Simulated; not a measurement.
Reactions of cyclopentanone (`O=C1CCCC1`).

Computed with an electronic-structure code on PBE0-D4/def2-TZVP structures; ΔE is electronic, products minus reactants. CBS: MP2 limit from def2 TZ/QZ plus the TZ coupled-cluster correction, frozen cores. This one scheme is used for every species, atoms too. Functionals use def2-TZVPP. Open shells (•) are unrestricted, without spin–orbit coupling. Spin–orbit coupling would lower the free atoms: a little for C, O. Each species was taken in one conformer, which may not be the lowest.

| reaction | ωB97X-V (kcal/mol) | B2PLYP (kcal/mol) | CCSD(T)/CBS(def2) (kcal/mol) |
| --- | --- | --- | --- |
| `O=C1CCCC1` → `C=CCC1CO1` | 47.4 | 45.8 | 45.7 |
| `O=C1CCCC1` → `CC1=CCCO1` | 18.3 | 16.9 | 16.9 |
| `O=C1CCCC1` → 5 C• + 8 H• + O• | 1441.2 | 1424.3 | 1435.5 |
| `O=C1CCCC1` → `CC(=O)C1CC1` | 18.7 | 17.6 | 19.3 |
| `O=C1CCCC1` → `C=C(C)C(C)=O` | 15.9 | 10.7 | 12.3 |
| `O=C1CCCC1` → `C#CC(C)OC` | 60.4 | 54.0 | 54.8 |
| `O=C1CCCC1` → `C#CCOCC` | 60.9 | 54.3 | 55.6 |
| `O=C1CCCC1` → `C=C(C=O)CC` | 21.6 | 15.8 | 17.7 |
| `O=C1CCCC1` → `C=CC1(C)CO1` | 44.5 | 42.6 | 42.3 |

Largest T1 diagnostic: 0.013, for `C=C(C=O)CC`.

Wall-clock times of runs on species here (14 atoms): PBE0-D4/def2-TZVPP single point (9 runs), 2.5 to 4 s each; CCSD(T)/def2-TZVPP single point (9 runs), 7.4 to 19 min each. They ran on 4 threads of various Arm Neoverse and Intel Xeon processors (where recorded). Some hosts were shared, so the times are rough. The program was a development build.
